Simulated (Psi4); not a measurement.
# C2HO (ethynyloxy radical) at UHF/cc-pVTZ

Aim: the energy change on altering one bond length of C2HO (ethynyloxy radical) at UHF/cc-pVTZ, from 2 runs. 

The results are computed with Psi4 1.11.

1 further run of the same task is left out (set aside as unsound or not needed).

## (1) Starting point

C2HO has 4 atoms, charge 0, and is taken as a doublet. SMILES: `C#C[O]`. Geometry: relaxed at PBE0-D4/def2-TZVP.

Bond lengths: C1–C2 1.288 Å, C2–O3 1.167 Å, C1–H4 1.072 Å. Angles: C1–C2–O3 170.9°, C2–C1–H4 137.7°.

## (2) Energy and forces at UHF/cc-pVTZ

File c2ho.json:

```json
{
 "schema_name": "qcschema_input",
 "schema_version": 1,
 "molecule": {
  "schema_name": "qcschema_molecule",
  "schema_version": 2,
  "symbols": ["C", "C", "O", "H"],
  "geometry": [-1.06297095, 0.41082646, -0.78952757, 0.64685325, -0.74946538, 0.49586414, 2.01973928, -2.09098196, 1.58132282, -1.49874179, 2.31585937, -1.32583185],
  "molecular_charge": 0,
  "molecular_multiplicity": 2,
  "fix_symmetry": "c1"
 },
 "driver": "gradient",
 "model": {
  "method": "scf",
  "basis": "cc-pVTZ"
 },
 "keywords": {
  "reference": "uhf",
  "puream": true,
  "e_convergence": 1e-09,
  "d_convergence": 1e-08,
  "scf_type": "pk",
  "maxiter": 100,
  "scf_properties": ["MAYER_INDICES", "QUADRUPOLE", "LOWDIN_CHARGES"]
 }
}
```

Run with:

```sh
$ psi4 --qcschema c2ho.json -n 1 --memory 1600MB
```

stdout:

```text
[...]
  Running in c1 symmetry.
[...]
  Nuclear repulsion =   52.604309614019783
[...]
  Multiplicity = 2
[...]
  Nalpha       = 11
  Nbeta        = 10
[...]
    Number of basis functions: 104
[...]
   @UHF iter   1:  -151.09084733475294   -9.12568e-01   3.05664e-03 ADIIS/DIIS
[...]
   @UHF iter  19:  -151.14059489636054   -1.13403e-11   7.84540e-09 DIIS
[...]
   @S^2 Observed:                8.115598632E-01
[...]
    Orbital Energies [Eh]
    ---------------------
    Alpha Occupied:
       1A    -20.652963     2A    -11.377963     3A    -11.278846
       4A     -1.499021     5A     -1.079505     6A     -0.775597
       7A     -0.710189     8A     -0.684465     9A     -0.645456
      10A     -0.440871    11A     -0.412745
    Alpha Virtual:
      12A      0.146666    13A      0.172006    14A      0.195034
      15A      0.248312    16A      0.345182    17A      0.394099
      18A      0.431333    19A      0.466737    20A      0.499739
      21A      0.513425    22A      0.546369    23A      0.640094
      24A      0.690101    25A      0.691503    26A      0.736490
[...]
  @UHF Final Energy:  -151.14059489636054
   => Energetics <=
    Nuclear Repulsion Energy =             52.6043096140197832
    One-Electron Energy =                -309.1409676591257494
    Two-Electron Energy =                 105.3960631487454407
    Total Energy =                       -151.1405948963605397
  UHF NO Occupations:
  HONO-2 :    9  A 1.9922806
  HONO-1 :   10  A 1.9793559
[...]
 Multipole Moments:
 ------------------------------------------------------------------------------------
     Multipole            Electronic (a.u.)      Nuclear  (a.u.)        Total (a.u.)
 ------------------------------------------------------------------------------------
 L = 1.  Multiply by 2.5417464519 to convert [e a0] to [Debye]
 Dipole X            :          0.9451420           -1.0521430           -0.1070010
 Dipole Y            :         -0.8694376            1.5713089            0.7018713
 Dipole Z            :          0.7400639           -0.9021909           -0.1621270
 Magnitude           :                                                    0.7282566
 L = 2.  Multiply by 1.3450342976 to convert [e a0^2] to [Debye ang]
 Quadrupole XX       :        -50.9526547           37.1795983          -13.7730564
 Quadrupole XY       :         32.6724605          -33.3407608           -0.6683003
[...]
  -Total Gradient:
     Atom            X                  Y                   Z
    ------   -----------------  -----------------  -----------------
       1       -0.009366947178    -0.002898343837    -0.005838782484
       2       -0.016805201789     0.022360138598    -0.014068802995
       3        0.027378321015    -0.027854873214     0.021795180981
       4       -0.001206172048     0.008393078453    -0.001887595502
[...]
```

The result, in JSON:

```text
{
 "driver": "gradient",
 "model": {
  "method": "scf",
  "basis": "cc-pVTZ"
 },
 "success": true,
 "return_result": [-0.009366947177906482, -0.0028983438367543024, -0.005838782484024585, -0.01680520178898104, 0.022360138598130408, -0.014068802995155366, 0.02737832101470883, -0.027854873214080422, 0.021795180980825835, -0.0012061720480308832, 0.00839307845308146, -0.0018875955022430169],
 "properties": {
  "calcinfo_nbasis": 104,
  "calcinfo_nmo": 104,
  "calcinfo_nalpha": 11,
  "calcinfo_nbeta": 10,
  "calcinfo_natom": 4,
  "nuclear_repulsion_energy": 52.60430961401978,
  "return_energy": -151.14059489636054,
  "return_gradient": [-0.009366947177906482, -0.0028983438367543024, -0.005838782484024585, -0.01680520178898104, 0.022360138598130408, -0.014068802995155366, 0.02737832101470883, -0.027854873214080422, 0.021795180980825835, -0.0012061720480308832, 0.00839307845308146, -0.0018875955022430169],
  "scf_one_electron_energy": -309.14096765912575,
  "scf_two_electron_energy": 105.39606314874544,
  "scf_dipole_moment": [-0.10700104152582801, 0.701871325468421, -0.162126979565829],
  "scf_total_energy": -151.14059489636054,
  "scf_total_gradient": [-0.009366947177906482, -0.0028983438367543024, -0.005838782484024585, -0.01680520178898104, 0.022360138598130408, -0.014068802995155366, 0.02737832101470883, -0.027854873214080422, 0.021795180980825835, -0.0012061720480308832, 0.00839307845308146, -0.0018875955022430169],
  "scf_iterations": 19
 }
}
```

Wall time 14 s (1 thread of AMD EPYC 7R43 (Zen 3), shared host); peak memory 0.43 GiB.

## (3) The distorted shape, same level

File run.py:

```python
import psi4

psi4.set_memory('1600 MB')
psi4.set_num_threads(1)
psi4.set_output_file('run.log', False)

mol = psi4.geometry("""
0 2
C     -1.47484620     0.81329088    -1.11517274
C      0.23497799    -0.34700096     0.17021897
O      2.01973928    -2.09098196     1.58132282
H     -1.91061705     2.71832379    -1.65147701
units au
symmetry c1
no_reorient
no_com
""")

options = {'basis': 'cc-pVTZ', 'reference': 'uhf', 'puream': True, 'e_convergence': 1e-09, 'd_convergence': 1e-08, 'scf_type': 'pk', 'maxiter': 100}
psi4.set_options(options)

result, w = psi4.gradient('hf', return_wfn=True)
print('gradient / Eh bohr^-1')
print(result.np.round(6))
print(f'energy = {w.energy():.10f} Eh')
```

Run with:

```sh
$ python run.py
```

run.log:

```text
[...]
  Running in c1 symmetry.
[...]
  Nuclear repulsion =   46.166846087074475
[...]
  Multiplicity = 2
[...]
  Nalpha       = 11
  Nbeta        = 10
[...]
    Number of basis functions: 104
[...]
   @UHF iter   1:  -150.93286661007807   -1.36386e+00   3.57484e-03 ADIIS/DIIS
[...]
   @UHF iter  25:  -151.05153942594072   -7.95808e-12   5.67325e-09 DIIS
[...]
   @S^2 Observed:                1.389200321E+00
[...]
    Orbital Energies [Eh]
    ---------------------
    Alpha Occupied:
       1A    -20.705647     2A    -11.321511     3A    -11.295454
       4A     -1.404900     5A     -1.049311     6A     -0.746147
       7A     -0.695561     8A     -0.671644     9A     -0.602750
      10A     -0.462402    11A     -0.445959
    Alpha Virtual:
      12A      0.139576    13A      0.159428    14A      0.183576
      15A      0.218327    16A      0.319692    17A      0.414943
      18A      0.419700    19A      0.449847    20A      0.502011
      21A      0.547573    22A      0.554458    23A      0.638603
      24A      0.663777    25A      0.715402    26A      0.749737
[...]
  @UHF Final Energy:  -151.05153942594072
   => Energetics <=
    Nuclear Repulsion Energy =             46.1668460870744752
    One-Electron Energy =                -296.6370039790183455
    Two-Electron Energy =                  99.4186184660031529
    Total Energy =                       -151.0515394259407174
  UHF NO Occupations:
  HONO-2 :    9  A 1.8601478
  HONO-1 :   10  A 1.8205153
[...]
 Multipole Moments:
 ------------------------------------------------------------------------------------
     Multipole            Electronic (a.u.)      Nuclear  (a.u.)        Total (a.u.)
 ------------------------------------------------------------------------------------
 L = 1.  Multiply by 2.5417464519 to convert [e a0] to [Debye]
 Dipole X            :         -7.0377218            6.8080879           -0.2296338
 Dipole Y            :         11.7542875          -11.2117924            0.5424951
 Dipole Z            :         -5.5521890            5.3293829           -0.2228061
 Magnitude           :                                                    0.6298216
[...]
  -Total Gradient:
     Atom            X                  Y                   Z
    ------   -----------------  -----------------  -----------------
       1       -0.054790983217     0.022665094735    -0.039309513547
       2       -0.046492372333     0.053011620195    -0.037748297588
       3        0.095154884308    -0.085069738576     0.074206905154
       4        0.006128471242     0.009393023646     0.002850905981
[...]
```

On the terminal:

```text
gradient / Eh bohr^-1
[[-0.054791  0.022665 -0.03931 ]
 [-0.046492  0.053012 -0.037748]
 [ 0.095155 -0.08507   0.074207]
 [ 0.006128  0.009393  0.002851]]
energy = -151.0515394259 Eh
```

Wall time 16 s (1 thread of AMD EPYC 7R43 (Zen 3), shared host); peak memory 0.43 GiB.

## (4) Outcome

Level: UHF/cc-pVTZ.

| quantity | value |
| --- | --- |
| first shape: total energy | -151.14059 Eh |
| first shape: dipole moment | 1.85 D |
| first shape: HOMO energy (highest over α and β) | -10.14 eV |
| first shape: LUMO energy (lowest over α and β) | 0.53 eV |
| first shape: ⟨S²⟩ | 0.812 |
| first shape: largest force on an atom | 2.300 eV/Å |
| distorted shape: total energy | -151.05154 Eh |
| distorted shape: dipole moment | 1.60 D |
| distorted shape: HOMO energy (highest over α and β) | -11.22 eV |
| distorted shape: LUMO energy (lowest over α and β) | 1.44 eV |
| distorted shape: ⟨S²⟩ | 1.389 |
| distorted shape: largest force on an atom | 7.592 eV/Å |
| energy change with the C2–O3 bond stretched from 1.167 to 1.517 Å | 2.423 eV |

**Reading.** With the C2–O3 bond stretched from 1.167 to 1.517 Å the energy rises by 2.42 eV (56 kcal/mol). The first shape isn't relaxed at this level, so the change isn't measured from a minimum. The largest force (first shape) is 2.30 eV/Å: the shape isn't a stationary point for this species at this level. ⟨S²⟩ (distorted shape) is 1.39 where a pure doublet has 0.75: the reference is spin-contaminated.
